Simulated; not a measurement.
Ideal-gas functions of `N#C/C=C/C#N` at 298.15 K and 1 bar, from a frequency run at PBE0-D4/def2-TZVP.

Molar mass 78.07 g/mol, point group C2h (symmetry number 2), electronic degeneracy 1, moments of inertia 10.719, 337.205, 347.924 u Å². Harmonic wavenumbers (cm⁻¹, unscaled): 127, 136, 259, 390, 547, 550, 567, 876, 981, 1035, 1040, 1285, 1320, 1693, 2357, 2373, 3203, 3209.

Use S(trans) = R[1.5 ln M + 2.5 ln T − 1.1517]; rotational temperatures θ = 24.2544 K / I; S(rot) = R[ln(√π/σ · √(T³/θAθBθC)) + 1.5]; for each mode x = 1.438777 ν̃/T, S = R[x/(eˣ − 1) − ln(1 − e⁻ˣ)] and H = RT x/(eˣ − 1); 1 cm⁻¹ = 0.0119627 kJ/mol; R = 8.31446 J/(mol·K).

Problem. By hand: the entropy, in J/(mol·K).

Solution. Translation 163.2. Rotation: θ = 2.2627, 0.0719, 0.0697 K, giving 101.1. Vibration, mode by mode: 12.51, 11.96, 6.98, 4.18, 2.30, 2.28, 2.13, 0.64, 0.42, 0.34, 0.33, 0.12, 0.11, 0.02, 0.00, 0.00, 0.00, 0.00, in all 44.3. Electronic 0.0. Sum 308.6 J/(mol·K).

Problem. By hand: H − E and G − E in kJ/mol, counted from the electronic energy.

Solution. Zero-point energy ½ × 21948 × 0.0119627 = 131.3; thermal vibration 7.6; translation, rotation and pV give 4 RT = 9.9. H − E = 148.8 kJ/mol, and G − E = 148.8 − 298.15 × 308.6/1000 = 56.8 kJ/mol.

Vibration gives 14 % of the entropy, 24.5 J/(mol·K) of it from the modes under 150 cm⁻¹: soft modes count most, and the harmonic formula is weakest for them.

Wall times of runs on this molecule (8 atoms): PBE0-D4/def2-TZVP relaxation, 18 s; PBE0-D4/def2-TZVP vibrational analysis, 84 s. They ran on 4 threads of Arm Neoverse V1. The hosts were shared, and the program was a development build.
